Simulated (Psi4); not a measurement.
# C4H10O (1-methoxypropane) at OMP2/def2-SVP (density fitting for correlation), part 2 of 2

Psi4 1.11. The steps go on from the part before.

## Step 3: The doublet cation

The input, job.in:

```
memory 1600 mb

molecule geom {
  1 2
  C     -1.590400    -0.737100    -1.038200
  C     -0.374800    -1.300100    -0.322500
  C      0.668700    -0.252100    -0.013200
  O      0.125100     0.699600     0.865900
  C      1.027900     1.722200     1.172200
  H     -1.307900    -0.284600    -1.993300
  H     -2.325800    -1.517900    -1.244000
  H     -2.072400     0.033100    -0.434200
  H      0.098500    -2.077200    -0.931700
  H     -0.676600    -1.776600     0.615800
  H      1.557900    -0.717300     0.440900
  H      0.998400     0.242400    -0.942500
  H      0.529400     2.412500     1.853400
  H      1.931600     1.331000     1.661600
  H      1.336500     2.272200     0.271500
  symmetry c1
  no_reorient
  no_com
}

set basis def2-SVP
set reference uhf
set puream true
set e_convergence 1e-09
set d_convergence 1e-08
set scf_type pk
set num_frozen_docc 5
set maxiter 200

energy_value, wavefunction = energy("omp2", return_wfn=True)
print_variables()
```

The run is started by

```console
$ psi4 job.in job.out -n 1
```

job.out:

```text
Psi4 1.11 release

   => Loading Basis Set <=

    Name: DEF2-SVP
    Role: ORBITAL
    Keyword: BASIS

         ---------------------------------------------------------
                                   SCF
                              UHF Reference
                        1 Threads,   1525 MiB Core
         ---------------------------------------------------------

  ==> Geometry <==

    Molecular point group: c1
    Full point group: C1

    Geometry (in Angstrom), charge = 1, multiplicity = 2:

       Center              X                  Y                   Z               Mass
    ------------   -----------------  -----------------  -----------------  -----------------
         C           -1.590400000000    -0.737100000000    -1.038200000000    12.000000000000
         C           -0.374800000000    -1.300100000000    -0.322500000000    12.000000000000
         C            0.668700000000    -0.252100000000    -0.013200000000    12.000000000000
[... 11 lines of this table left out ...]
         H            1.336500000000     2.272200000000     0.271500000000     1.007825032230

  Running in c1 symmetry.

  Rotational constants: A =      0.40375  B =      0.08746  C =      0.07968 [cm^-1]
  Rotational constants: A =  12103.98925  B =   2621.91720  C =   2388.62078 [MHz]
  Nuclear repulsion =  192.703048755829911

  Charge       = 1
  Multiplicity = 2
  Electrons    = 41
  Nalpha       = 21
  Nbeta        = 20

  ==> Algorithm <==

  SCF Algorithm Type is PK.
  DIIS enabled.
  MOM disabled.
  Fractional occupation disabled.
  Guess Type is SAD.
  Energy threshold   = 1.00e-09
  Density threshold  = 1.00e-08
  Integral threshold = 1.00e-12

  ==> Primary Basis <==

  Basis Set: DEF2-SVP
    Blend: DEF2-SVP
    Number of shells: 60
    Number of basis functions: 120
    Number of Cartesian functions: 125
    Spherical Harmonics?: true
    Max angular momentum: 2

  ==> Integral Setup <==

  Using in-core PK algorithm.
   Calculation information:
      Number of atoms:                  15
      Number of AO shells:              60
      Number of primitives:            110
      Number of atomic orbitals:       125
      Number of basis functions:       120

      Integral cutoff                 1.00e-12
      Number of threads:                 1

  Performing in-core PK
  Using 52714860 doubles for integral storage.
  We computed 1502258 shell quartets total.
  Whereas there are 1675365 unique shell quartets.

  ==> DiskJK: Disk-Based J/K Matrices <==

    J tasked:                  Yes
    K tasked:                  Yes
    wK tasked:                  No
    Memory [MiB]:             1144
    Schwarz Cutoff:          1E-12

  Minimum eigenvalue in the overlap matrix is 2.5517302691E-03.
  Reciprocal condition number of the overlap matrix is 4.0035060001E-04.
    Using symmetric orthogonalization.

  ==> Pre-Iterations <==

  SCF Guess: Superposition of Atomic Densities via on-the-fly atomic UHF (no occupation information).

   -------------------------
    Irrep   Nso     Nmo
   -------------------------
     A        120     120
   -------------------------
    Total     120     120
   -------------------------

  ==> Iterations <==

                        Total Energy        Delta E     RMS |[F,P]|

   @UHF iter SAD:  -231.29529486373113   -2.31295e+02   0.00000e+00
   @UHF iter   1:  -231.48047083644877   -1.85176e-01   3.68283e-03 ADIIS/DIIS
   @UHF iter   2:  -231.60740854127647   -1.26938e-01   1.45760e-03 ADIIS/DIIS
   @UHF iter   3:  -231.63307070667037   -2.56622e-02   7.23268e-04 ADIIS/DIIS
   @UHF iter   4:  -231.64384362712838   -1.07729e-02   3.28498e-04 ADIIS/DIIS
   @UHF iter   5:  -231.64811463776232   -4.27101e-03   2.07887e-04 ADIIS/DIIS
   @UHF iter   6:  -231.64952792325636   -1.41329e-03   6.38281e-05 DIIS
   @UHF iter   7:  -231.64960052689153   -7.26036e-05   2.59879e-05 DIIS
   @UHF iter   8:  -231.64961798432410   -1.74574e-05   8.78875e-06 DIIS
   @UHF iter   9:  -231.64962006467059   -2.08035e-06   4.25941e-06 DIIS
   @UHF iter  10:  -231.64962060983748   -5.45167e-07   2.04576e-06 DIIS
   @UHF iter  11:  -231.64962078987128   -1.80034e-07   1.37190e-06 DIIS
   @UHF iter  12:  -231.64962089251074   -1.02639e-07   1.07762e-06 DIIS
   @UHF iter  13:  -231.64962100567720   -1.13166e-07   7.37925e-07 DIIS
   @UHF iter  14:  -231.64962107892464   -7.32474e-08   3.66653e-07 DIIS
   @UHF iter  15:  -231.64962109257792   -1.36533e-08   1.73830e-07 DIIS
   @UHF iter  16:  -231.64962109462351   -2.04560e-09   6.80267e-08 DIIS
   @UHF iter  17:  -231.64962109482082   -1.97304e-10   2.65710e-08 DIIS
   @UHF iter  18:  -231.64962109484378   -2.29647e-11   1.35669e-08 DIIS
   @UHF iter  19:  -231.64962109485026   -6.48015e-12   6.93352e-09 DIIS
  Energy and wave function converged.

  ==> Post-Iterations <==

   @Spin Contamination Metric:   1.274372786E-02
   @S^2 Expected:                7.500000000E-01
   @S^2 Observed:                7.627437279E-01
   @S   Expected:                5.000000000E-01
   @S   Observed:                5.000000000E-01

    Orbital Energies [Eh]
    ---------------------

    Alpha Occupied:

       1A    -20.995969     2A    -11.528291     3A    -11.518393
       4A    -11.404750     5A    -11.372368     6A     -1.785834
       7A     -1.287887     8A     -1.185195     9A     -1.127914
      10A     -1.067178    11A     -1.014542    12A     -0.971694
      13A     -0.921588    14A     -0.822701    15A     -0.788465
      16A     -0.787423    17A     -0.768173    18A     -0.745571
      19A     -0.673244    20A     -0.662778    21A     -0.651676

    Alpha Virtual:

[... 25 lines left out ...]
    Final Occupation by Irrep:
[... 6 lines left out ...]
  @UHF Final Energy:  -231.64962109485026
[... 3 lines left out ...]
    Nuclear Repulsion Energy =            192.7030487558299114
    One-Electron Energy =                -685.8315317882622821
    Two-Electron Energy =                 261.4788619375821099
    Total Energy =                       -231.6496210948502608
[... 23 lines left out ...]
 Dipole X            :          2.4323514           -1.0227198            1.4096316
 Dipole Y            :         -2.8927545            3.9907236            1.0979691
 Dipole Z            :         -8.6393648            9.4760317            0.8366668
[... 47 lines left out ...]
  DIE_IF_NOT_CONVERGED          => (empty)
[... 9 lines left out ...]
  E_CONVERGENCE                 => 1e-09           !
[... 16 lines left out ...]
  LS_THC_WEIGHTS_TOLERANCE      => (empty)
[... 1 line left out ...]
  MAX_MOGRAD_CONVERGENCE        => (empty)
[... 1 line left out ...]
  MBIS_D_CONVERGENCE            => (empty)
[... 30 lines left out ...]
  PCG_CONVERGENCE               => (empty)
[... 22 lines left out ...]
  RMS_MOGRAD_CONVERGENCE        => (empty)
  R_CONVERGENCE                 => (empty)
[... 15 lines left out ...]
	Warning: cc_lambda option is changed to TRUE
	For this residual convergence, default PCG convergence is:     1.00e-07
	For this energy convergence, default RMS orbital gradient is:     3.16e-07
	For this energy convergence, default MAX orbital gradient is:     2.00e-06
[... 11 lines left out ...]
	MO Hessian type is changed to 'APPROX_DIAG'
	MO spaces...

	 FC   AOCC   BOCC  AVIR   BVIR   FV
	------------------------------------------
	  5    16    15    99    100     0
	Number of basis functions in the DF-HF basis: 557
	Number of basis functions in the DF-CC basis: 380

	Minimum required memory for amplitudes:     57.43 MB

	Computing DF-MP2 energy using SCF MOs (Canonical DF-MP2)...
	=======================================================================
	Nuclear Repulsion Energy (a.u.)    :   192.70304875582991
	DF-HF Energy (a.u.)                :  -231.64962109485026
	REF Energy (a.u.)                  :  -231.64962109485026
	Alpha-Alpha Contribution (a.u.)    :    -0.08397433522979
	Alpha-Beta Contribution (a.u.)     :    -0.55266952518382
	Beta-Beta Contribution (a.u.)      :    -0.07833577009927
	Scaled_SS Correlation Energy (a.u.):    -0.05410336844302
	Scaled_OS Correlation Energy (a.u.):    -0.66320343022059
	DF-SCS-MP2 Total Energy (a.u.)     :  -232.36692789351386
	DF-SOS-MP2 Total Energy (a.u.)     :  -232.36809147758922
	DF-SCS(N)-MP2 Total Energy (a.u.)  :  -231.93528688022940
	DF-MP2 Correlation Energy (a.u.)   :    -0.71497963051288
	DF-MP2 Total Energy (a.u.)         :  -232.36460072536315
	=======================================================================

	Number of alpha independent-pairs:2159
	Number of beta independent-pairs :2075

 ==============================================================================
 ================ Performing DF-OMP2 iterations... ============================
 ==============================================================================
	            Minimizing DF-MP2-L Functional
	            ------------------------------
 Iter       E_total           DE           RMS MO Grad      MAX MO Grad      RMS T2
 ----    ---------------    ----------     -----------      -----------     ----------
	successfully fired up coupled DIIS...
   1     -232.3733561315     -8.75e-03       1.79e-03         5.66e-02        1.11e-05
   2     -232.3762925665     -2.94e-03       1.25e-03         4.39e-02        7.88e-06
   3     -232.3788171657     -2.52e-03       8.67e-04         3.01e-02        9.77e-06
[... 31 lines of this table left out ...]
  35     -232.3816105466      2.64e-12       6.79e-08         1.66e-06        2.63e-09

 ==============================================================================
 ======================== DF-OMP2 ITERATIONS ARE CONVERGED ====================
 ==============================================================================

	Computing MP2 energy using optimized MOs...
	=======================================================================
	Nuclear Repulsion Energy (a.u.)    :   192.70304875582991
	DF-HF Energy (a.u.)                :  -231.64962109485026
	REF Energy (a.u.)                  :  -231.62553116559957
	Alpha-Alpha Contribution (a.u.)    :    -0.08729693526236
	Alpha-Beta Contribution (a.u.)     :    -0.57780326048769
	Beta-Beta Contribution (a.u.)      :    -0.09097918639297
	Scaled_SS Correlation Energy (a.u.):    -0.05942537388511
	Scaled_OS Correlation Energy (a.u.):    -0.69336391258523
	DF-SCS-MP2 Total Energy (a.u.)     :  -232.37832045206991
	DF-SOS-MP2 Total Energy (a.u.)     :  -232.31889507818480
	DF-SCS(N)-MP2 Total Energy (a.u.)  :  -231.93929713971298
	DF-MP2 Correlation Energy (a.u.)   :    -0.73198945289232
	DF-MP2 Total Energy (a.u.)         :  -232.38161054774258
	=======================================================================

	=======================================================================
	================ DF-OMP2 FINAL RESULTS ================================
	=======================================================================
	Nuclear Repulsion Energy (a.u.)    :   192.70304875582991
	DF-HF Energy (a.u.)                :  -231.64962109485026
	REF Energy (a.u.)                  :  -231.62553116559957
	DF-SCS-OMP2 Total Energy (a.u.)    :  -232.37832045206991
	DF-SOS-OMP2 Total Energy (a.u.)    :  -232.31889507818480
	DF-SCS(N)-OMP2 Total Energy (a.u.) :  -231.93929713971298
	DF-OMP2 Correlation Energy (a.u.)  :    -0.73198945178876
	Edfomp2 - Eref (a.u.)              :    -0.75607938103946
	DF-OMP2 Total Energy (a.u.)        :  -232.38161054663902
	=======================================================================

	total time  =        195 seconds =       3.25 minutes

  Variable Map:
  ----------------------------------------------------------------------------
  "CURRENT CORRELATION ENERGY"            =>      -0.731989451789
  "CURRENT ENERGY"                        =>    -232.381610546639
  "CURRENT REFERENCE ENERGY"              =>    -231.649621094850
  "DD SOLVATION ENERGY"                   =>       0.000000000000
  "HF KINETIC ENERGY"                     =>     230.825924679875
  "HF POTENTIAL ENERGY"                   =>    -462.475545774725
  "HF TOTAL ENERGY"                       =>    -231.649621094850
  "HF VIRIAL RATIO"                       =>       2.003568474452
  "MP2 CORRELATION ENERGY"                =>      -0.714979630513
  "MP2 DOUBLES ENERGY"                    =>      -0.714979630513
  "MP2 OPPOSITE-SPIN CORRELATION ENERGY"  =>      -0.552669525184
  "MP2 SAME-SPIN CORRELATION ENERGY"      =>      -0.162310105329
  "MP2 SINGLES ENERGY"                    =>       0.000000000000
  "MP2 TOTAL ENERGY"                      =>    -232.364600725363
  "NUCLEAR REPULSION ENERGY"              =>     192.703048755830
  "OMP2 CORRELATION ENERGY"               =>      -0.731989451789
  "OMP2 OPPOSITE-SPIN CORRELATION ENERGY" =>      -0.577803260488
  "OMP2 REFERENCE CORRECTION ENERGY"      =>       0.024089929251
  "OMP2 SAME-SPIN CORRELATION ENERGY"     =>      -0.178276121655
  "OMP2 TOTAL ENERGY"                     =>    -232.381610546639
  "ONE-ELECTRON ENERGY"                   =>    -685.831531788262
  "PCM POLARIZATION ENERGY"               =>       0.000000000000
  "PE ENERGY"                             =>       0.000000000000
  "SCF ITERATION ENERGY"                  =>    -231.649621094850
  "SCF ITERATIONS"                        =>      19.000000000000
  "SCF TOTAL ENERGY"                      =>    -231.649621094850
  "SCS(N)-MP2 CORRELATION ENERGY"         =>      -0.285665785379
  "SCS(N)-MP2 TOTAL ENERGY"               =>    -231.935286880229
  "SCS(N)-OMP2 CORRELATION ENERGY"        =>      -0.289676044863
  "SCS(N)-OMP2 TOTAL ENERGY"              =>    -231.939297139713
  "SCS-MP2 CORRELATION ENERGY"            =>      -0.717306798664
  "SCS-MP2 TOTAL ENERGY"                  =>    -232.366927893514
  "SCS-OMP2 CORRELATION ENERGY"           =>      -0.728699357220
  "SCS-OMP2 TOTAL ENERGY"                 =>    -232.378320452070
  "SOS-MP2 CORRELATION ENERGY"            =>      -0.718470382739
  "SOS-MP2 TOTAL ENERGY"                  =>    -232.368091477589
  "SOS-OMP2 CORRELATION ENERGY"           =>      -0.669273983335
  "SOS-OMP2 TOTAL ENERGY"                 =>    -232.318895078185
  "TWO-ELECTRON ENERGY"                   =>     261.478861937582

  Array Variable Map:
  ----------------------------------------------------------------------------
  "CURRENT DIPOLE"                        =>       1.409631617824 ... 0.836666833483 1 by 3
  "SCF DIPOLE"                            =>       1.409631617824 ... 0.836666833483 1 by 3
  "SCF TOTAL ENERGIES"                    =>    -231.295294863731 ... -231.649621094850 1 by 20

    Psi4 run time: 0:03:24.02
```

Run time: 3.4 min. Hardware: 1 thread of Intel Xeon Platinum 8259CL at 2.50GHz (Skylake/Cascade Lake), shared host; peak memory 0.58 GiB.

## Step 4: Results

What follows sums up all 2 parts.

At OMP2/def2-SVP (density fitting for correlation), 5 core orbitals frozen:

| quantity | value |
| --- | --- |
| singlet C4H10O: total energy | -232.73985 Eh |
| singlet C4H10O: HOMO energy (Hartree–Fock orbitals) | -11.39 eV |
| singlet C4H10O: LUMO energy (Hartree–Fock orbitals) | 4.82 eV |
| singlet C4H10O: HOMO–LUMO gap (Hartree–Fock orbitals) | 16.21 eV |
| singlet C4H10O: correlation energy (5 core orbitals frozen) | -768.0 mEh |
| doublet cation: total energy | -232.38161 Eh |
| doublet cation: HOMO energy (Hartree–Fock orbitals) (highest over α and β) | -17.71 eV |
| doublet cation: LUMO energy (Hartree–Fock orbitals) (lowest over α and β) | -6.08 eV |
| doublet cation: correlation energy (5 core orbitals frozen) | -732.0 mEh |
| doublet cation: ⟨S²⟩ of the reference determinant | 0.763 |
| vertical ionisation energy (to the doublet cation) | 9.748 eV |

**Reading.** Removing an electron at fixed nuclei costs 9.75 eV (941 kJ/mol).
